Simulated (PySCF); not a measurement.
# C4H8 (cis-2-butene): levels of theory compared

Wanted: a comparison of 4 runs (PBE0/STO-3G, TPSS/6-31G, B3LYP/6-31G*, PBE0/def2-SVP) of C4H8 (cis-2-butene). The job is set up through a Python script.

The calculation is run with PySCF 2.14.0.

## Step 1: The system as given

C4H8 has 12 atoms, charge 0, and is taken as a singlet. SMILES: `C/C=C\C`. The coordinates come from a PBE0-D4/def2-TZVP relaxation.

Bond lengths: C1–C2 1.491 Å, C2–C3 1.330 Å, C3–C4 1.491 Å, C1–H5 1.095 Å, C1–H6 1.095 Å, C1–H7 1.090 Å, C2–H8 1.088 Å, C3–H9 1.088 Å, C4–H10 1.095 Å, C4–H11 1.090 Å, C4–H12 1.095 Å. Some angles: C1–C2–C3 127.6°, C2–C3–C4 127.6°, C1–C2–H8 115.2°, C3–C2–H8 117.2°, C2–C1–H5 110.7°, C2–C1–H6 110.7°, C2–C1–H7 112.9°, C2–C3–H9 117.2°, C4–C3–H9 115.2°, C3–C4–H10 110.7°.

## Step 2: Energy and gradient at PBE0/STO-3G (run 1)

Input file input.py:

```python
import pyscf.grad
from pyscf import gto, dft

mol = gto.Mole()
mol.atom = '''
C     -1.931281     2.380677    -0.192903
C     -1.274677     0.184418     1.445414
C      0.520997    -1.532417     1.062121
C      2.320508    -1.684842    -1.100576
H     -3.901188     2.267067    -0.814907
H     -1.747090     4.155753     0.853722
H     -0.745629     2.512032    -1.872095
H     -2.413615    -0.012604     3.145525
H      0.722234    -3.011354     2.475862
H      2.116210    -3.486318    -2.097331
H      2.056702    -0.170945    -2.472291
H      4.276847    -1.601486    -0.432558
'''
mol.verbose = 4
mol.max_memory = 1860
mol.unit = 'bohr'
mol.basis = 'sto-3g'
mol.spin = 0
mol.build()

mf = dft.RKS(mol, xc='pbe0')
mf.grids.level = 5
mf.conv_tol = 1e-10
mf.kernel()
if not mf.converged:
    mf = mf.newton().run(mf.mo_coeff, mf.mo_occ)

etot = mf.e_tot
print('Final energy', etot)
grad = mf.Gradients().kernel()
mf.analyze()
```

Command:

```bash
$ OMP_NUM_THREADS=1 python input.py
```

Output:

```text
PySCF version 2.14.0

[... 73 lines left out ...]
converged SCF energy = -155.148206929021
[... 17 lines left out ...]
Two-electron Energy =                  168.725346682891342
[... 6 lines left out ...]
MO #3   energy= -10.0271845127006  occ= 2
[... 4 lines left out ...]
MO #8   energy= -0.501430643614866 occ= 2
[... 4 lines left out ...]
MO #13  energy= -0.359003616954779 occ= 2
[... 4 lines left out ...]
MO #18  energy= 0.383495046060931  occ= 0
[... 4 lines left out ...]
MO #23  energy= 0.481138856841738  occ= 0
[... 4 lines left out ...]
MO #28  energy= 0.791393960372579  occ= 0
[... 43 lines left out ...]
Dipole moment(X, Y, Z, Debye):  0.04762,  0.08549, -0.16004
```

Run time: 8.4 s. Hardware: 1 thread of Arm Neoverse V1, shared host; peak memory 0.35 GiB.

## Step 3: Energy and gradient at TPSS/6-31G (run 2)

Input file run.py:

```python
# C/C=C\C
from pyscf import gto, dft

molecule = gto.Mole()
molecule.atom = '''
C     -1.931281     2.380677    -0.192903
C     -1.274677     0.184418     1.445414
C      0.520997    -1.532417     1.062121
C      2.320508    -1.684842    -1.100576
H     -3.901188     2.267067    -0.814907
H     -1.747090     4.155753     0.853722
H     -0.745629     2.512032    -1.872095
H     -2.413615    -0.012604     3.145525
H      0.722234    -3.011354     2.475862
H      2.116210    -3.486318    -2.097331
H      2.056702    -0.170945    -2.472291
H      4.276847    -1.601486    -0.432558
'''
molecule.unit = 'bohr'
molecule.charge = 0
molecule.verbose = 4
molecule.max_memory = 1860
molecule.basis = '6-31g'
molecule.spin = 0
molecule.build()

myscf = dft.RKS(molecule, xc='tpss')
myscf.conv_tol = 1e-10
myscf.grids.level = 5
myscf.kernel()
if not myscf.converged:
    myscf = myscf.newton().run(myscf.mo_coeff, myscf.mo_occ)

e_tot = myscf.e_tot
print('E(%s) = %.9f' % ('TPSS', e_tot))
grad = myscf.nuc_grad_method().kernel()
dip = myscf.dip_moment()
pop, q = myscf.mulliken_pop()
```

Command:

```bash
$ OMP_NUM_THREADS=1 python run.py
```

Output:

```text
PySCF version 2.14.0

[... 81 lines left out ...]
converged SCF energy = -157.21588391396
[... 13 lines left out ...]
Dipole moment(X, Y, Z, Debye):  0.05016,  0.09029, -0.16947
[... 65 lines left out ...]
charge of   11H =      0.15419
```

Run time: 31 s. Hardware: 1 thread of Arm Neoverse V1, shared host; peak memory 0.55 GiB.

Run 3 isn't shown in full; the table further down has it.

## Step 4: Energy and gradient at PBE0/def2-SVP (run 4)

Input file run.py:

```python
import pyscf.grad
from pyscf import gto, dft

system = gto.M(
    atom='''
C     -1.931281     2.380677    -0.192903
C     -1.274677     0.184418     1.445414
C      0.520997    -1.532417     1.062121
C      2.320508    -1.684842    -1.100576
H     -3.901188     2.267067    -0.814907
H     -1.747090     4.155753     0.853722
H     -0.745629     2.512032    -1.872095
H     -2.413615    -0.012604     3.145525
H      0.722234    -3.011354     2.475862
H      2.116210    -3.486318    -2.097331
H      2.056702    -0.170945    -2.472291
H      4.276847    -1.601486    -0.432558
''',
    charge=0,
    unit='bohr',
    max_memory=1860,
    verbose=4,
    basis='def2-svp',
)

mf = dft.RKS(system, xc='pbe0')
mf.conv_tol = 1e-10
mf.grids.level = 5
mf.kernel()
if not mf.converged:
    mf = mf.newton().run(mf.mo_coeff, mf.mo_occ)

e_final = mf.e_tot
print(f'total energy: {e_final:.8f} hartree')
grad = mf.Gradients().kernel()
mf.analyze()
```

Command:

```bash
$ OMP_NUM_THREADS=1 python run.py
```

Output:

```text
PySCF version 2.14.0

[... 104 lines left out ...]
MO #5   energy= -0.812415621402369 occ= 2
[... 12 lines left out ...]
MO #18  energy= 0.0775823007787881 occ= 0
[... 12 lines left out ...]
MO #31  energy= 0.441293802190908  occ= 0
[... 12 lines left out ...]
MO #44  energy= 0.714224249581064  occ= 0
[... 12 lines left out ...]
MO #57  energy= 1.40564485653053   occ= 0
[... 12 lines left out ...]
MO #70  energy= 1.87631124350138   occ= 0
[... 12 lines left out ...]
MO #83  energy= 2.46636615669826   occ= 0
[... 12 lines left out ...]
MO #96  energy= 3.32949899404182   occ= 0
[... 111 lines left out ...]
Dipole moment(X, Y, Z, Debye):  0.06123,  0.11010, -0.20631
```

Wall time 39 s (1 thread of Arm Neoverse V1, shared host); peak memory 0.97 GiB.

## Step 5: The series

| run | level | energy (Eh) | dipole moment (D) | HOMO energy (eV) | LUMO energy (eV) | wall time |
| --- | --- | --- | --- | --- | --- | --- |
| 1 | PBE0/STO-3G | -155.148207 | 0.19 | -5.22 | 3.90 | 8.4 s |
| 2 | TPSS/6-31G | -157.215884 | 0.20 | -5.56 | 0.41 | 31 s |
| 3 | B3LYP/6-31G* (spherical functions) | -157.221342 | 0.18 | -6.38 | 1.07 | 26 s |
| 4 | PBE0/def2-SVP | -156.909945 | 0.24 | -6.84 | 0.98 | 39 s |

## Step 6: Outcome

| quantity | value |
| --- | --- |
| run 4: total energy | -156.90995 Eh |
| run 4: dipole moment | 0.24 D |
| run 4: HOMO energy | -6.84 eV |
| run 4: LUMO energy | 0.98 eV |
| run 4: HOMO–LUMO gap | 7.82 eV |
| run 4: largest force on an atom | 0.393 eV/Å |

What this shows: The dipole moment (its size) runs from 0.18 D (B3LYP/6-31G*) to 0.24 D (PBE0/def2-SVP). The two ends differ in method and basis. The HOMO–LUMO gap runs from 5.97 eV (TPSS/6-31G) to 9.12 eV (PBE0/STO-3G). Totals of different functionals can't be ranked against each other. In run 1 the basis is minimal, so the values are rough. All runs together took 1.7 min, the longest 39 s.
